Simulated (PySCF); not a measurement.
Gas-phase reaction: 2 SiH₄ + 2 C₂Cl₄ → 2 CH₃SiCl₃ + t-C₂H₂Cl₂

Computed with PySCF and rigid-rotor harmonic-oscillator thermochemistry at 1 bar. † marks an energy on the PBE0/def2-TZVP geometry and frequencies; other levels use their own. CCSD(T) freezes the core. 6-31G* has spherical d functions here. All species are closed-shell singlets. B3LYP is the form with VWN-RPA correlation. CCSD(T) isn't extrapolated to the basis-set limit. The harmonic model lacks anharmonicity and excited electronic states, which grow with temperature; levels with a mode under 35 cm⁻¹ are left out. Internal rotation in CH₃SiCl₃ is treated as a harmonic vibration of one conformer, which makes the entropy rough. Soft modes under 120 cm⁻¹ make the harmonic entropy rough for C₂Cl₄.

```json
[
 {"level": "B3LYP/def2-TZVP†", "ΔE electronic, kJ": "-1179", "ΔH°(298 K), kJ": "-1115", "ΔS°(298 K), J/K": "-100", "ΔG°(600 K), kJ": "-1055"},
 {"level": "BLYP/def2-TZVP†", "ΔE electronic, kJ": "-1126", "ΔH°(298 K), kJ": "-1062", "ΔS°(298 K), J/K": "-100", "ΔG°(600 K), kJ": "-1002"},
 {"level": "CCSD(T)/def2-SVP†", "ΔE electronic, kJ": "-1148", "ΔH°(298 K), kJ": "-1084", "ΔS°(298 K), J/K": "-100", "ΔG°(600 K), kJ": "-1024"},
 {"level": "HF/6-31G*", "ΔE electronic, kJ": "-1246", "ΔH°(298 K), kJ": "-1178", "ΔS°(298 K), J/K": "-101", "ΔG°(600 K), kJ": "-1118"},
 {"level": "M06-2X/def2-TZVP†", "ΔE electronic, kJ": "-1230", "ΔH°(298 K), kJ": "-1165", "ΔS°(298 K), J/K": "-100", "ΔG°(600 K), kJ": "-1105"},
 {"level": "PBE0/def2-SVP†", "ΔE electronic, kJ": "-1193", "ΔH°(298 K), kJ": "-1129", "ΔS°(298 K), J/K": "-100", "ΔG°(600 K), kJ": "-1069"},
 {"level": "PBE0/def2-TZVP", "ΔE electronic, kJ": "-1205", "ΔH°(298 K), kJ": "-1141", "ΔS°(298 K), J/K": "-100", "ΔG°(600 K), kJ": "-1081"},
 {"level": "ωB97M-V/def2-TZVP†", "ΔE electronic, kJ": "-1229", "ΔH°(298 K), kJ": "-1165", "ΔS°(298 K), J/K": "-100", "ΔG°(600 K), kJ": "-1105"},
 {"level": "ωB97X-V/def2-TZVP†", "ΔE electronic, kJ": "-1213", "ΔH°(298 K), kJ": "-1149", "ΔS°(298 K), J/K": "-100", "ΔG°(600 K), kJ": "-1088"}
]
```
ΔH° is lowest at HF/6-31G* and highest at BLYP/def2-TZVP†. No reference value is set beside these.
